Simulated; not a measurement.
Pulling on the B1–F2 bond in BF (multiplicity 1 held). Energies count from the point at 1.265 Å.


U- levels take the lowest unrestricted solution at each point, which mixes spins at long bonds. Active spaces are followed from rest. Levels need not reach the same state.

Frozen-core correlation.

Codes used: the program with Gaussian orbitals.

### Question
What is the computed energy at R = 5.060 Å (U-SCS-MP2/cc-pVDZ)?

### Answer
7.27 eV

### Question
What is the computed energy at R = 5.060 Å (U-HF/cc-pVDZ)?

### Answer
5.50 eV

### Question
What energy at R = 5.060 Å does FIC-MRCISD+Q on CASSCF(10,8)/cc-pVDZ give?

### Answer
6.99 eV

Doubts at one or more of the structures used: a spin-contaminated determinant (U-HF/cc-pVDZ, U-SCS-MP2/cc-pVDZ).
